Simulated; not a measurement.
Relaxation of isobutane (intended: bonds 3 C–C, 10 C–H; flat 2D drawing taken as the geometry). Method: PBE0-D3(BJ)/def2-TZVP, unrestricted, run as a triplet (the ground state of isobutane is a closed-shell singlet).

Input:
```yaml
crystal:
  periodic: [false, false, false]
  atoms:
    - { symbol: C, position_ang: [-1.526, 0.4531, 0.0] }
    - { symbol: C, position_ang: [0.0, 0.4531, 0.0] }
    - { symbol: C, position_ang: [1.5261, 0.4531, 0.0] }
    - { symbol: C, position_ang: [0.0, -1.0729, 0.0] }
    - { symbol: H, position_ang: [-2.6138, 0.4531, 0.0] }
    - { symbol: H, position_ang: [-1.526, 1.5413, 0.0] }
    - { symbol: H, position_ang: [-1.6586, -0.6266, 0.0] }
    - { symbol: H, position_ang: [0.0, 1.5494, 0.0] }
    - { symbol: H, position_ang: [2.6139, 0.4531, 0.0] }
    - { symbol: H, position_ang: [1.5261, 1.5413, 0.0] }
    - { symbol: H, position_ang: [1.6587, -0.6266, 0.0] }
    - { symbol: H, position_ang: [0.0, -2.1607, 0.0] }
    - { symbol: H, position_ang: [1.0797, -1.2055, 0.0] }
    - { symbol: H, position_ang: [-1.0801, -1.2055, 0.0] }
basis:
  gaussian: { orbitals: def2-TZVP }
hamiltonian:
  xc: pbe0
  dispersion: d3bj
magnetization:
  spin_polarized: true
  initial_magnetization: 2
relax:
  f_tol: 0.004
  max_steps: 150
  escape_saddle: false
```

Output:

```
[...]
these checks for a lower state are left out or cut short: starts, cluster_reference, orbital_swaps, neighbouring_geometries, increment
integrals: 0.08 GiB planned
1160 factors; their error is unknown
mean field: 0.94 GiB planned
mean field -4302.43576615 eV, -158.1115981103 hartree, gradient 2.1e-5 eV, S^2 2.009350; 0 other end points of the search recorded, 0 dependent functions left out
the calculation of the forces begins
reference -4302.43580230 eV, -158.1115994387 hartree; 18, 16 occupied and 166, 168 virtual orbitals, 1160 factors
relax step 147: F+E_penalty+E_count = -4302.59435335 eV  Δ(F+E_penalty+E_count) = -1.251e-4 eV  max|allowed force component| = 2.031e-2 eV/Å  Δτ_max = 0.0494 Å  (35 SCF iters, accepted)
these checks for a lower state are left out or cut short: starts, cluster_reference, orbital_swaps, neighbouring_geometries, increment
integrals: 0.08 GiB planned
1160 factors; their error is unknown
mean field: 0.94 GiB planned
mean field -4302.43585884 eV, -158.1116015167 hartree, gradient 2.2e-5 eV, S^2 2.009353; 0 other end points of the search recorded, 0 dependent functions left out
the calculation of the forces begins
reference -4302.43589500 eV, -158.1116028455 hartree; 18, 16 occupied and 166, 168 virtual orbitals, 1160 factors
relax step 148: F+E_penalty+E_count = -4302.59438971 eV  Δ(F+E_penalty+E_count) = -3.635e-5 eV  max|allowed force component| = 2.433e-2 eV/Å  Δτ_max = 0.0125 Å  (36 SCF iters, accepted)
these checks for a lower state are left out or cut short: starts, cluster_reference, orbital_swaps, neighbouring_geometries, increment
integrals: 0.08 GiB planned
1160 factors; their error is unknown
mean field: 0.94 GiB planned
mean field evaluation 1120: about -4302.4590 eV, gradient 1.4e-2 eV
mean field -4302.43579927 eV, -158.1115993275 hartree, gradient 2.6e-5 eV, S^2 2.009367; 0 other end points of the search recorded, 0 dependent functions left out
the calculation of the forces begins
reference -4302.43583552 eV, -158.1116006597 hartree; 18, 16 occupied and 166, 168 virtual orbitals, 1160 factors
relax step 149: F+E_penalty+E_count = -4302.59425434 eV  Δ(F+E_penalty+E_count) = +1.354e-4 eV  max|allowed force component| = 4.302e-2 eV/Å  Δτ_max = 0.0394 Å  (34 SCF iters, rejected (line search))
these checks for a lower state are left out or cut short: starts, cluster_reference, orbital_swaps, neighbouring_geometries, increment
integrals: 0.08 GiB planned
1160 factors; their error is unknown
mean field: 0.93 GiB planned
mean field -4302.43592006 eV, -158.1116037665 hartree, gradient 2.1e-5 eV, S^2 2.009358; 0 other end points of the search recorded, 0 dependent functions left out
the calculation of the forces begins
reference -4302.43595625 eV, -158.1116050964 hartree; 18, 16 occupied and 166, 168 virtual orbitals, 1160 factors
relax step 150: F+E_penalty+E_count = -4302.59442789 eV  Δ(F+E_penalty+E_count) = -3.818e-5 eV  max|allowed force component| = 2.917e-2 eV/Å  Δτ_max = 0.0195 Å  (36 SCF iters, accepted)
Unfinished report: …
this run last wrote the structure of step 150 to last_step.txt
Error: geometry relaxation did not converge after 150 steps: max|allowed force component| = 2.92e-2 eV/Å (threshold 4.0e-3). Raise `relax.max_steps` over both its present limit and 150, loosen `relax.f_tol`, or start from a geometry closer to equilibrium. Where this run's directory can be resumed (`checkpoint.write`), a resume goes on for up to `relax.max_steps` more
```

The run did not converge; its last values are not results. On the triplet surface the flat start fell apart: the last steps are those of ethylene and two loosely held methyl radicals, not of isobutane, and more steps would not bring the molecule back. Cause: geometry relaxation did not converge after 150 steps: max|allowed force component| = 2.92e-2 eV/Å (threshold 4.0e-3). Raise `relax.max_steps` over both its present limit and 150, loosen `relax.f_tol`, or start from a geometry closer to equilibrium. Where ….
